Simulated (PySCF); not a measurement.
# EPR parameters of C3H5ClFO

C3H5ClFO (doublet state).
Cartesian coordinates in Å at the GFN2-xTB level; atoms count from 1:
```
atom  x, y, z in Å
F1    -2.1893   -0.9455   -0.1987
C2    -1.6752    0.3292   -0.0732
O3    -0.3969    0.3997   -0.5326
C4     0.5630   -0.3279    0.2695
C5     1.9105   -0.1684   -0.3062
Cl6    2.8910    1.1017    0.2029
H7    -1.7708    0.5795    0.9982
H8    -2.2939    0.9836   -0.6970
H9     0.2793   -1.3890    0.2633
H10    0.5236    0.0558    1.2978
H11    2.1643   -0.6160   -1.2498
```

The hyperfine couplings belong to this conformer and change with its torsions.

Identity: `C([CH]Cl)OCF` [radical].

Method used: UKS B3LYP, pcH-1 on C Cl F H O, non-relativistic, mean-field spin-orbit, GIAO (PySCF 2.14.0). Geometry: GFN2-xTB, one conformer, isolated molecule. The geometry wasn't refined by DFT: couplings that depend on bond lengths, twists or pyramidal angles can differ widely from those at the functional's own minimum. The SCF solution wasn't tested for stability.

| Item | Value |
| --- | --- |
| g1, g2, g3 | 2.00161, 2.00820, 2.00958 |
| g_iso | 2.00646 |
| Form of g | rhombic: the two nearest values differ by 17 % of g3 − g1 |
| ⟨S²⟩ | 0.7538 (exact 0.7500) |
| α and β electrons | 29, 28 |
| HOMO–LUMO gap, α and β orbitals | 7.15, 5.75 eV |
| Total energy | -752.54118 Eh |

Hyperfine couplings atom by atom, in MHz; T1 to T3 are the principal values of the dipolar part:

```
atom  isotope  a_iso  of which spin–orbit     T1     T2     T3  Mulliken spin population
  F1      19F   -0.4                  0.1   -5.1   -4.6    9.7                      0.00
  C2      13C    2.4                  0.0   -1.5   -1.5    3.1                      0.01
  O3      17O  -68.4                  0.0  -13.2    6.5    6.8                      0.03
  C4      13C   -5.1                  0.0   -1.6   -0.6    2.3                     -0.05
  C5      13C  134.1                  0.6  -78.9  -78.3  157.3                      0.92
 Cl6     35Cl    8.0                  0.0  -35.9  -25.8   61.7                      0.11
  H7       1H   -0.8                  0.0   -1.6   -0.8    2.4                      0.00
  H8       1H    5.7                  0.0   -1.5   -0.6    2.0                      0.00
  H9       1H   31.0                  0.0   -6.6   -3.6   10.2                      0.01
 H10       1H    6.4                  0.0   -5.5   -4.1    9.6                      0.00
 H11       1H  -55.7                  0.1  -35.8   -2.6   38.4                     -0.04
```

Largest spin populations (Mulliken): C5 (+0.92) and Cl6 (+0.11). No atom but C5 exceeds +0.15. The angles at C5 add up to 356.9°, so it is nearly planar; its axial dipolar tensor and the negative coupling of its proton fit spin in a p orbital normal to that plane.

Axes: g2 points within 14° of the C5–Cl6 bond.

Under fast tumbling the dipolar parts average out, and these isotropic splittings remain: 1 × 1H (H11, I = 1/2, 2 lines) with 1.98 mT, 2 × 1H (H9/H10, I = 1/2, 3 lines) with 0.67 mT, 1 × 35Cl (Cl6, I = 3/2, 4 lines) with 0.28 mT and 2 × 1H (H7/H8, I = 1/2, 3 lines) with 0.09 mT.

Means are taken over nuclei equivalent by connectivity, which assumes that they swap fast. The 1H value of +18.7 MHz is a mean of couplings from 6.4 to 31.0 MHz in this one geometry, not an average over conformers. The 1H value of +2.4 MHz is a mean of couplings from -0.8 to 5.7 MHz in this one geometry, not an average over conformers.

Main isotope only: 35Cl (natural samples also hold 24 % 37Cl, magnetic too, which adds its own pattern).

The 13C coupling of C5 (134.1 MHz) shows only in satellite lines or after enrichment, since that isotope makes up about 1.07 % of natural carbon.

The 17O coupling of O3 (-68.4 MHz) shows only in satellite lines or after enrichment, since that isotope makes up about 0.038 % of natural oxygen.

The PySCF run behind this (11 atoms in its input) took 42 s on one thread (processor not recorded).
